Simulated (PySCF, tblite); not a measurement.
# CBrF3: bond homolysis

Wanted: bond homolysis for CBrF3 (`FC(F)(F)Br`).

Programs: tblite 0.8.0 and PySCF 2.14.0, with routines of our own; each step states its level. All values are computed. Atoms count from 0.

## 1. The starting structure

5 atoms, charge 0, multiplicity 1; geometry from: start built from the parent or by distance geometry.

## 2. Optimising the geometry with GFN2-xTB

The job: settings as JSON, then the geometry in Å.

```
{"job": {"kind": "relax", "xc": "GFN2-xTB", "basis": "xTB"}, "charge": 0, "multiplicity": 1}
F     -0.576500    -0.633100    -1.133700
C     -0.120700    -0.013700    -0.019300
F     -0.605400    -0.618800     1.139200
F     -0.505600     1.322100    -0.036400
Br     1.825500    -0.050800     0.015800
```

Launch:

```sh
OMP_NUM_THREADS=1 python redox_run.py task.json out
```

This one command runs all jobs of the session in turn.

Output:

```text
step      E/eV     max force
  0    -555.15932    2.641
  1    -555.35413    1.417
  2    -555.40838    0.800
  3    -555.41765    0.335
  4    -555.42101    0.104
  5    -555.42187    0.079
  6    -555.42208    0.056
  7    -555.42227    0.023
  8    -555.42232    0.018
  9    -555.42233    0.016
 10    -555.42235    0.013
 11    -555.42236    0.008
```

The steps of the relaxation:

| step | energy from step 0 (eV) | largest force (eV/Å) |
| --- | --- | --- |
| 0 | 0.0000 | 2.6410 |
| 1 | -0.1948 | 1.4169 |
| 2 | -0.2491 | 0.7997 |
| 3 | -0.2583 | 0.3349 |
| 4 | -0.2617 | 0.1039 |
| 5 | -0.2626 | 0.0788 |
| 6 | -0.2628 | 0.0564 |
| 7 | -0.2630 | 0.0234 |
| 8 | -0.2630 | 0.0177 |
| 9 | -0.2630 | 0.0156 |
| 10 | -0.2630 | 0.0132 |
| 11 | -0.2630 | 0.0082 |

Close pairs (by a distance rule), those that changed most:

| bond | before (Å) | after (Å) | change (Å) |
| --- | --- | --- | --- |
| C1–F2 | 1.394 | 1.319 | -0.075 |
| C1–F3 | 1.390 | 1.319 | -0.071 |
| F0–C1 | 1.354 | 1.319 | -0.035 |
| C1–Br4 | 1.947 | 1.940 | -0.007 |

The next job starts from the end point, and lists it.

## 3. Vibrational analysis with GFN2-xTB

The job: settings as JSON, then the geometry in Å.

```
{"job": {"kind": "ir", "xc": "GFN2-xTB", "basis": "xTB"}, "charge": 0, "multiplicity": 1}
F     -0.574790    -0.612305    -1.078166
C     -0.112999     0.005052    -0.008369
F     -0.599433    -0.583614     1.066854
F     -0.521369     1.258889    -0.029802
Br     1.825834    -0.062316     0.015113
```

Output:

```text
mode    cm-1     km/mol
  1     268.7      1.01
  2     269.0      1.01
  3     292.7     32.90
  4     479.0     17.79
  5     479.1     17.78
  6     654.6     56.67
  7     990.2    293.16
  8    1119.7    324.99
  9    1120.2    325.53
ZPE 33.932  H(298)-E 49.224  G(298)-E -41.052 kJ/mol  S 302.78 J/(mol K)
```

The strongest bands and the atoms that carry them (share of the mass-weighted mode):

| cm⁻¹ | km/mol | atoms |
| --- | --- | --- |
| 269 | 1.0 | F0 48 %, F2 31 % |
| 293 | 32.9 | Br4 46 %, F3 17 %, F2 17 %, F0 16 % |
| 479 | 17.8 | F3 34 %, F2 27 %, F0 27 %, C1 11 % |
| 479 | 17.8 | F0 32 %, F2 32 %, F3 25 %, C1 11 % |
| 655 | 56.7 | C1 35 %, F0 21 %, F2 21 %, F3 21 % |
| 990 | 293.2 | C1 53 %, F3 16 %, F2 16 %, F0 16 % |
| 1120 | 325.0 | C1 72 %, F3 15 %, F2 13 % |
| 1120 | 325.5 | C1 72 %, F0 19 % |

## 4. Geometry optimisation at PBE0-D3(BJ)/def2-SVP

The job: settings as JSON, then the geometry in Å.

```
{"job": {"xc": "PBE0", "basis": "def2-SVP", "d3": "d3bj", "grid": 1, "kind": "geom"}, "charge": 0, "multiplicity": 1}
F     -0.574790    -0.612305    -1.078166
C     -0.112999     0.005052    -0.008369
F     -0.599433    -0.583614     1.066854
F     -0.521369     1.258889    -0.029802
Br     1.825834    -0.062316     0.015113
```

Output:

```text
step   0  E = -2910.59917094  max force = 0.003626
step   1  E = -2910.59920145  max force = 0.001317
step   2  E = -2910.59921309  max force = 0.000365
optimisation converged
```

It took 6.3 s on 1 thread of Arm Neoverse V2, shared host.

Relaxation path:

| step | energy from step 0 (eV) | largest force component (eV/Å) |
| --- | --- | --- |
| 0 | 0.0000 | 0.1865 |
| 1 | -0.0008 | 0.0677 |
| 2 | -0.0011 | 0.0188 |

Close pairs (by a distance rule), those that changed most:

| bond | before (Å) | after (Å) | change (Å) |
| --- | --- | --- | --- |
| C1–Br4 | 1.940 | 1.931 | -0.009 |
| C1–F3 | 1.319 | 1.317 | -0.002 |
| C1–F2 | 1.319 | 1.317 | -0.001 |
| F0–C1 | 1.319 | 1.318 | -0.001 |

The end geometry stands in the next job.

| at the end point | value |
| --- | --- |
| point group (found at 0.08 Å tolerance) | C3v |
| rotational constants (GHz, main isotopes) | 5.787, 2.097, 2.097 |
| dipole moment (D) | 0.30 |

## 5. Harmonic vibrations (CBrF3): PBE0-D3(BJ)/def2-SVP

The job: settings as JSON, then the geometry in Å.

```
{"job": {"xc": "PBE0", "basis": "def2-SVP", "d3": "d3bj", "grid": 2, "kind": "hessian"}, "charge": 0, "multiplicity": 1}
F     -0.569788    -0.611515    -1.079211
C     -0.112055     0.004737    -0.008374
F     -0.595871    -0.587594     1.064391
F     -0.522703     1.256287    -0.026904
Br     1.817660    -0.056209     0.015727
```

Output:

```text
coarse grid: 28416 points
cycle   1  E = -2910.4323209025  dE = -1.935e-01  |g| = 9.450e-01  |ddm| = 2.383e+00
cycle   2  E = -2910.2130658990  dE =  2.193e-01  |g| = 1.492e+00  |ddm| = 1.597e+00
cycle   3  E = -2910.5989288098  dE = -3.859e-01  |g| = 3.994e-02  |ddm| = 1.005e+00
cycle   4  E = -2910.5990676376  dE = -1.388e-04  |g| = 2.562e-02  |ddm| = 5.827e-02
cycle   5  E = -2910.5992062729  dE = -1.386e-04  |g| = 5.789e-03  |ddm| = 3.203e-02
cycle   6  E = -2910.5992130356  dE = -6.763e-06  |g| = 4.917e-04  |ddm| = 5.828e-03
final grid: 59096 points
cycle   7  E = -2910.5991552952  dE = -3.016e-08  |g| = 3.439e-04  |ddm| = 7.735e-04
cycle   8  E = -2910.5991552886  dE =  6.622e-09  |g| = 4.066e-04  |ddm| = 5.334e-04
cycle   9  E = -2910.5991553182  dE = -2.955e-08  |g| = 5.682e-05  |ddm| = 2.926e-04
cycle  10  E = -2910.5991553188  dE = -6.371e-10  |g| = 3.787e-06  |ddm| = 4.624e-05
cycle  11  E = -2910.5991553188  dE = -5.002e-12  |g| = 1.737e-06  |ddm| = 5.616e-06
converged SCF energy = -2910.5991553188

mode    cm-1
  1     309.0
  2     309.3
  3     354.0
  4     562.6
  5     562.8
  6     783.4
  7    1122.9
  8    1291.1
  9    1291.8
ZPE 39.398  H(298)-E 53.692  G(298)-E -34.792 kJ/mol  S 296.78 J/(mol K)
```

Run time: 40 s. Hardware: 1 thread of Arm Neoverse V2, shared host; peak memory 1.2 GiB.

Zero-point energy 39.40 kJ/mol (xTB gave 33.93).

## 6. Single point (CBrF3): M06-2X/def2-TZVP

Geometry: PBE0-D3(BJ)/def2-SVP.

The job: settings as JSON, then the geometry in Å.

```
{"job": {"kind": "sp", "xc": "M06-2X", "basis": "def2-TZVP", "grid": 3}, "charge": 0, "multiplicity": 1}
F     -0.569788    -0.611515    -1.079211
C     -0.112055     0.004737    -0.008374
F     -0.595871    -0.587594     1.064391
F     -0.522703     1.256287    -0.026904
Br     1.817660    -0.056209     0.015727
```

Output:

```text
coarse grid: 28416 points
cycle   1  E = -2911.6820322854  dE = -9.588e-02  |g| = 9.808e-01  |ddm| = 2.036e+00
cycle   2  E = -2911.5836609749  dE =  9.837e-02  |g| = 1.318e+00  |ddm| = 1.073e+00
cycle   3  E = -2911.8619843054  dE = -2.783e-01  |g| = 6.078e-02  |ddm| = 5.790e-01
cycle   4  E = -2911.8623582456  dE = -3.739e-04  |g| = 2.506e-02  |ddm| = 4.641e-02
cycle   5  E = -2911.8624323266  dE = -7.408e-05  |g| = 3.549e-03  |ddm| = 1.509e-02
cycle   6  E = -2911.8624343434  dE = -2.017e-06  |g| = 1.390e-03  |ddm| = 3.085e-03
final grid: 77328 points
cycle   7  E = -2911.8631555043  dE = -4.805e-06  |g| = 1.091e-03  |ddm| = 7.261e-03
cycle   8  E = -2911.8631556448  dE = -1.405e-07  |g| = 6.581e-04  |ddm| = 1.040e-03
cycle   9  E = -2911.8631557147  dE = -6.989e-08  |g| = 1.968e-04  |ddm| = 4.910e-04
cycle  10  E = -2911.8631557227  dE = -7.970e-09  |g| = 7.776e-05  |ddm| = 1.549e-04
converged SCF energy = -2911.8631557227
```

It took 6.5 s on 1 thread of Arm Neoverse V2, shared host; peak memory 0.68 GiB.

## 7. Relaxing the molecule with GFN2-xTB

This step treats CF3 radical, labelled `F[C](F)F` (the label fixes atoms and charge, not where charge and spin sit).

The job: settings as JSON, then the geometry in Å.

```
{"job": {"kind": "relax", "xc": "GFN2-xTB", "basis": "xTB"}, "charge": 0, "multiplicity": 2}
F     -0.553500    -0.617600    -1.084500
C     -0.122800     0.013400    -0.031400
F     -0.578400    -0.595200     1.067600
F     -0.525200     1.270900    -0.047500
```

Output:

```text
step      E/eV     max force
  0    -442.14907    1.096
  1    -442.16943    0.521
  2    -442.17793    0.381
  3    -442.18336    0.143
  4    -442.18364    0.025
  5    -442.18365    0.008
```

Along the way:

| step | energy from step 0 (eV) | largest force (eV/Å) |
| --- | --- | --- |
| 0 | 0.0000 | 1.0963 |
| 1 | -0.0204 | 0.5205 |
| 2 | -0.0289 | 0.3807 |
| 3 | -0.0343 | 0.1432 |
| 4 | -0.0346 | 0.0247 |
| 5 | -0.0346 | 0.0077 |

Close pairs (by a distance rule), those that changed most:

| bond | before (Å) | after (Å) | change (Å) |
| --- | --- | --- | --- |
| F0–C1 | 1.301 | 1.320 | +0.019 |
| C1–F2 | 1.336 | 1.320 | -0.016 |
| C1–F3 | 1.320 | 1.320 | -0.000 |

The final coordinates are the input of the step that follows.

## 8. Vibrational analysis with GFN2-xTB

The job: settings as JSON, then the geometry in Å.

```
{"job": {"kind": "ir", "xc": "GFN2-xTB", "basis": "xTB"}, "charge": 0, "multiplicity": 2}
F     -0.542644    -0.629678    -1.109863
C     -0.161822     0.012151    -0.021034
F     -0.563133    -0.595642     1.079912
F     -0.512351     1.284628    -0.044820
```

Output:

```text
mode    cm-1     km/mol
  1     435.5     12.71
  2     436.0     12.72
  3     531.8     28.13
  4    1014.1      8.54
  5    1207.0    342.29
  6    1207.3    342.60
ZPE 28.901  H(298)-E 40.973  G(298)-E -38.865 kJ/mol  S 267.78 J/(mol K)
```

Which atoms move in the most intense modes:

| cm⁻¹ | km/mol | atoms |
| --- | --- | --- |
| 436 | 12.7 | F3 38 %, F2 31 %, F0 23 % |
| 436 | 12.7 | F0 38 %, F2 30 %, F3 23 % |
| 532 | 28.1 | C1 46 %, F0 18 %, F2 18 %, F3 18 % |
| 1014 | 8.5 | C1 36 %, F3 21 %, F2 21 %, F0 21 % |
| 1207 | 342.3 | C1 71 %, F0 19 % |
| 1207 | 342.6 | C1 71 %, F3 17 %, F2 11 % |

## 9. Optimising the geometry at PBE0-D3(BJ)/def2-SVP

This step treats CF₃ radical, labelled `F[C](F)F` (the label fixes atoms and charge, not where charge and spin sit).

The job: settings as JSON, then the geometry in Å.

```
{"job": {"xc": "PBE0", "basis": "def2-SVP", "d3": "d3bj", "grid": 1, "kind": "geom"}, "charge": 0, "multiplicity": 2}
F     -0.542644    -0.629678    -1.109863
C     -0.161822     0.012151    -0.021034
F     -0.563133    -0.595642     1.079912
F     -0.512351     1.284628    -0.044820
```

Output:

```text
step   0  E = -336.98246698  max force = 0.012027
step   1  E = -336.98203703  max force = 0.020619
step   2  E = -336.98295947  max force = 0.004479
step   3  E = -336.98299448  max force = 0.000433
step   4  E = -336.98299838  max force = 0.000277
optimisation converged
```

Run time: 4.2 s. Hardware: 1 thread of Arm Neoverse V2, shared host.

The steps of the relaxation: (the energy doesn't fall at every step)

| step | energy from step 0 (eV) | largest force component (eV/Å) |
| --- | --- | --- |
| 0 | 0.0000 | 0.6185 |
| 1 | 0.0117 | 1.0603 |
| 2 | -0.0134 | 0.2303 |
| 3 | -0.0144 | 0.0223 |
| 4 | -0.0145 | 0.0142 |

Close pairs (by a distance rule), those that changed most:

| bond | before (Å) | after (Å) | change (Å) |
| --- | --- | --- | --- |
| C1–F3 | 1.320 | 1.310 | -0.010 |
| C1–F2 | 1.320 | 1.311 | -0.009 |
| F0–C1 | 1.320 | 1.311 | -0.009 |

The end geometry stands in the next job.

| at the end point | value |
| --- | --- |
| point group (found at 0.08 Å tolerance) | C3v |
| rotational constants (GHz, main isotopes) | 10.969, 10.956, 5.668 |
| dipole moment (D) | 0.23 |
| ⟨S²⟩ | 0.752 |

## 10. Harmonic vibrations (CF₃ radical): PBE0-D3(BJ)/def2-SVP

The job: settings as JSON, then the geometry in Å.

```
{"job": {"xc": "PBE0", "basis": "def2-SVP", "d3": "d3bj", "grid": 2, "kind": "hessian"}, "charge": 0, "multiplicity": 2}
F     -0.536321    -0.618810    -1.101364
C     -0.151291     0.015041    -0.020564
F     -0.561332    -0.593804     1.065363
F     -0.531006     1.269032    -0.039239
```

Output:

```text
coarse grid: 4344 points
cycle   1  E = -336.8274636409  dE =  6.574e-01  |g| = 5.669e-01  |ddm| = 1.650e+00
cycle   2  E = -336.7213128459  dE =  1.062e-01  |g| = 8.164e-01  |ddm| = 8.691e-01
cycle   3  E = -336.9411437840  dE = -2.198e-01  |g| = 3.148e-02  |ddm| = 5.022e-01
cycle   4  E = -336.9415005005  dE = -3.567e-04  |g| = 9.372e-03  |ddm| = 2.836e-02
cycle   5  E = -336.9415490644  dE = -4.856e-05  |g| = 2.102e-03  |ddm| = 1.608e-02
cycle   6  E = -336.9415525322  dE = -3.468e-06  |g| = 5.979e-04  |ddm| = 3.156e-03
final grid: 46024 points
cycle   7  E = -336.9830123212  dE = -1.348e-05  |g| = 1.823e-03  |ddm| = 4.743e-03
cycle   8  E = -336.9830115734  dE =  7.478e-07  |g| = 2.412e-03  |ddm| = 2.516e-03
cycle   9  E = -336.9830134525  dE = -1.879e-06  |g| = 9.972e-05  |ddm| = 1.413e-03
cycle  10  E = -336.9830134575  dE = -4.954e-09  |g| = 3.794e-05  |ddm| = 8.880e-05
cycle  11  E = -336.9830134583  dE = -7.702e-10  |g| = 2.744e-05  |ddm| = 5.160e-05
cycle  12  E = -336.9830134585  dE = -2.811e-10  |g| = 8.169e-06  |ddm| = 2.212e-05
cycle  13  E = -336.9830134586  dE = -3.320e-11  |g| = 1.701e-06  |ddm| = 8.901e-06
converged SCF energy = -336.9830134586

mode    cm-1
  1     521.5
  2     521.9
  3     714.7
  4    1128.3
  5    1335.3
  6    1336.4
ZPE 33.245  H(298)-E 44.646  G(298)-E -34.080 kJ/mol  S 264.05 J/(mol K)
```

Wall time 16 s (1 thread of Arm Neoverse V2, shared host); peak memory 0.88 GiB.

Zero-point energy 33.24 kJ/mol (xTB gave 28.90).

## 11. Single point (CF3 radical): M06-2X/def2-TZVP

Geometry: PBE0-D3(BJ)/def2-SVP.

The job: settings as JSON, then the geometry in Å.

```
{"job": {"kind": "sp", "xc": "M06-2X", "basis": "def2-TZVP", "grid": 3}, "charge": 0, "multiplicity": 2}
F     -0.536321    -0.618810    -1.101364
C     -0.151291     0.015041    -0.020564
F     -0.561332    -0.593804     1.065363
F     -0.531006     1.269032    -0.039239
```

Output:

```text
coarse grid: 21080 points
cycle   1  E = -337.4777048542  dE =  7.271e-01  |g| = 5.739e-01  |ddm| = 1.449e+00
cycle   2  E = -337.4612676325  dE =  1.644e-02  |g| = 6.802e-01  |ddm| = 7.482e-01
cycle   3  E = -337.5981662719  dE = -1.369e-01  |g| = 4.782e-02  |ddm| = 2.758e-01
cycle   4  E = -337.5991448269  dE = -9.786e-04  |g| = 1.508e-02  |ddm| = 4.223e-02
cycle   5  E = -337.5993773587  dE = -2.325e-04  |g| = 4.080e-03  |ddm| = 3.694e-02
cycle   6  E = -337.5994048780  dE = -2.752e-05  |g| = 1.114e-03  |ddm| = 1.171e-02
cycle   7  E = -337.5994065592  dE = -1.681e-06  |g| = 3.293e-04  |ddm| = 2.379e-03
final grid: 56904 points
cycle   8  E = -337.5998225635  dE = -4.215e-06  |g| = 1.176e-03  |ddm| = 4.024e-03
cycle   9  E = -337.5998227293  dE = -1.657e-07  |g| = 9.912e-04  |ddm| = 1.024e-03
cycle  10  E = -337.5998229701  dE = -2.409e-07  |g| = 1.773e-04  |ddm| = 3.843e-04
cycle  11  E = -337.5998229838  dE = -1.367e-08  |g| = 6.092e-05  |ddm| = 1.232e-04
cycle  12  E = -337.5998229868  dE = -2.976e-09  |g| = 1.735e-05  |ddm| = 6.710e-05
converged SCF energy = -337.5998229868
```

Run time: 6.2 s. Hardware: 1 thread of Arm Neoverse V2, shared host.

## 12. Relaxing the molecule with GFN2-xTB

This step treats CBrF2 radical, labelled `F[C](F)Br` (the label fixes atoms and charge, not where charge and spin sit).

The job: settings as JSON, then the geometry in Å.

```
{"job": {"kind": "relax", "xc": "GFN2-xTB", "basis": "xTB"}, "charge": 0, "multiplicity": 2}
C     -0.095800    -0.001400    -0.013700
F     -0.606600    -0.578900     1.041400
F     -0.505300     1.248700    -0.023700
Br     1.815200    -0.041600    -0.004900
```

Output:

```text
step      E/eV     max force
  0    -424.48041    1.098
  1    -424.50973    0.872
  2    -424.54211    0.657
  3    -424.55262    0.395
  4    -424.55605    0.102
  5    -424.55637    0.061
  6    -424.55652    0.050
  7    -424.55664    0.040
  8    -424.55668    0.022
  9    -424.55670    0.014
 10    -424.55670    0.010
 11    -424.55671    0.006
```

Relaxation path:

| step | energy from step 0 (eV) | largest force (eV/Å) |
| --- | --- | --- |
| 0 | 0.0000 | 1.0984 |
| 1 | -0.0293 | 0.8716 |
| 2 | -0.0617 | 0.6567 |
| 3 | -0.0722 | 0.3953 |
| 4 | -0.0756 | 0.1022 |
| 5 | -0.0760 | 0.0611 |
| 6 | -0.0761 | 0.0503 |
| 7 | -0.0762 | 0.0404 |
| 8 | -0.0763 | 0.0218 |
| 9 | -0.0763 | 0.0142 |
| 10 | -0.0763 | 0.0099 |
| 11 | -0.0763 | 0.0064 |

Close pairs (by a distance rule), those that changed most:

| bond | before (Å) | after (Å) | change (Å) |
| --- | --- | --- | --- |
| C0–Br3 | 1.911 | 1.868 | -0.043 |
| C0–F1 | 1.307 | 1.325 | +0.018 |
| C0–F2 | 1.316 | 1.325 | +0.009 |

The final coordinates are the input of the step that follows.

## 13. Harmonic vibrations with GFN2-xTB

The job: settings as JSON, then the geometry in Å.

```
{"job": {"kind": "ir", "xc": "GFN2-xTB", "basis": "xTB"}, "charge": 0, "multiplicity": 2}
C     -0.045258     0.041654     0.038578
F     -0.621709    -0.611467     1.036742
F     -0.544461     1.265279    -0.054498
Br     1.818927    -0.068699    -0.021690
```

Output:

```text
mode    cm-1     km/mol
  1     283.2      1.82
  2     315.3     24.32
  3     455.2     11.81
  4     605.0      4.15
  5    1113.0    286.21
  6    1163.4    239.92
ZPE 23.537  H(298)-E 36.873  G(298)-E -52.847 kJ/mol  S 300.92 J/(mol K)
```

The strongest bands and the atoms that carry them (share of the mass-weighted mode):

| cm⁻¹ | km/mol | atoms |
| --- | --- | --- |
| 283 | 1.8 | F1 39 %, F2 38 %, C0 14 % |
| 315 | 24.3 | Br3 32 %, F2 32 %, F1 31 % |
| 455 | 11.8 | C0 54 %, F1 23 %, F2 23 % |
| 605 | 4.2 | C0 56 %, F1 19 %, F2 19 % |
| 1113 | 286.2 | C0 60 %, F1 20 %, F2 20 % |
| 1163 | 239.9 | C0 69 %, F2 16 %, F1 16 % |

## 14. Optimising the geometry at PBE0-D3(BJ)/def2-SVP

This step treats CBrF2 radical, labelled `F[C](F)Br` (the label fixes atoms and charge, not where charge and spin sit).

The job: settings as JSON, then the geometry in Å.

```
{"job": {"xc": "PBE0", "basis": "def2-SVP", "d3": "d3bj", "grid": 1, "kind": "geom"}, "charge": 0, "multiplicity": 2}
C     -0.045258     0.041654     0.038578
F     -0.621709    -0.611467     1.036742
F     -0.544461     1.265279    -0.054498
Br     1.818927    -0.068699    -0.021690
```

Output:

```text
step   0  E = -2810.85108797  max force = 0.020375
step   1  E = -2810.84930573  max force = 0.016962
step   2  E = -2810.85101960  max force = 0.012744
step   3  E = -2810.85152855  max force = 0.006033
step   4  E = -2810.85182951  max force = 0.001165
step   5  E = -2810.85183294  max force = 0.000434
optimisation converged
```

It took 13 s on 1 thread of Arm Neoverse V2, shared host.

Step by step: (the energy doesn't fall at every step)

| step | energy from step 0 (eV) | largest force component (eV/Å) |
| --- | --- | --- |
| 0 | 0.0000 | 1.0477 |
| 1 | 0.0485 | 0.8722 |
| 2 | 0.0019 | 0.6553 |
| 3 | -0.0120 | 0.3102 |
| 4 | -0.0202 | 0.0599 |
| 5 | -0.0203 | 0.0223 |

Close pairs (by a distance rule), those that changed most:

| bond | before (Å) | after (Å) | change (Å) |
| --- | --- | --- | --- |
| C0–Br3 | 1.868 | 1.898 | +0.029 |
| C0–F1 | 1.325 | 1.308 | -0.017 |
| C0–F2 | 1.325 | 1.310 | -0.015 |

The final coordinates are the input of the step that follows.

| at the end point | value |
| --- | --- |
| point group (found at 0.08 Å tolerance) | Cs |
| rotational constants (GHz, main isotopes) | 11.077, 2.933, 2.353 |
| dipole moment (D) | 0.26 |
| ⟨S²⟩ | 0.753 |

## 15. Harmonic vibrations (CBrF2 radical): PBE0-D3(BJ)/def2-SVP

The job: settings as JSON, then the geometry in Å.

```
{"job": {"xc": "PBE0", "basis": "def2-SVP", "d3": "d3bj", "grid": 2, "kind": "hessian"}, "charge": 0, "multiplicity": 2}
C     -0.107313     0.003952     0.111593
F     -0.863715     0.760911     0.864328
F      0.207091     0.623181    -0.998837
Br     1.371408    -0.761214     1.021808
```

Output:

```text
coarse grid: 23112 points
cycle   1  E = -2810.7540554178  dE = -4.727e-01  |g| = 4.958e-01  |ddm| = 1.720e+00
cycle   2  E = -2810.6240177106  dE =  1.300e-01  |g| = 7.840e-01  |ddm| = 8.960e-01
cycle   3  E = -2810.8511706518  dE = -2.272e-01  |g| = 3.448e-02  |ddm| = 5.413e-01
cycle   4  E = -2810.8517169324  dE = -5.463e-04  |g| = 1.216e-02  |ddm| = 4.662e-02
cycle   5  E = -2810.8518099840  dE = -9.305e-05  |g| = 5.311e-03  |ddm| = 2.453e-02
cycle   6  E = -2810.8518279107  dE = -1.793e-05  |g| = 2.388e-03  |ddm| = 1.196e-02
cycle   7  E = -2810.8518323535  dE = -4.443e-06  |g| = 6.071e-04  |ddm| = 4.489e-03
final grid: 47496 points
cycle   8  E = -2810.8517294504  dE = -3.338e-07  |g| = 5.666e-04  |ddm| = 1.961e-03
cycle   9  E = -2810.8517294048  dE =  4.569e-08  |g| = 7.275e-04  |ddm| = 1.409e-03
cycle  10  E = -2810.8517296905  dE = -2.857e-07  |g| = 9.698e-05  |ddm| = 8.579e-04
cycle  11  E = -2810.8517297002  dE = -9.702e-09  |g| = 5.998e-05  |ddm| = 2.221e-04
cycle  12  E = -2810.8517297042  dE = -4.020e-09  |g| = 2.834e-05  |ddm| = 1.982e-04
cycle  13  E = -2810.8517297045  dE = -3.042e-10  |g| = 2.109e-06  |ddm| = 3.371e-05
cycle  14  E = -2810.8517297045  dE = -8.185e-12  |g| = 7.580e-07  |ddm| = 3.365e-06
converged SCF energy = -2810.8517297045

mode    cm-1
  1     316.8
  2     338.6
  3     590.4
  4     700.1
  5    1217.3
  6    1309.0
ZPE 26.749  H(298)-E 39.496  G(298)-E -49.216 kJ/mol  S 297.54 J/(mol K)
```

Wall time 38 s (1 thread of Arm Neoverse V2, shared host); peak memory 1 GiB.

Zero-point energy 26.75 kJ/mol (xTB gave 23.54).

(Continued in part 2 of 2.)
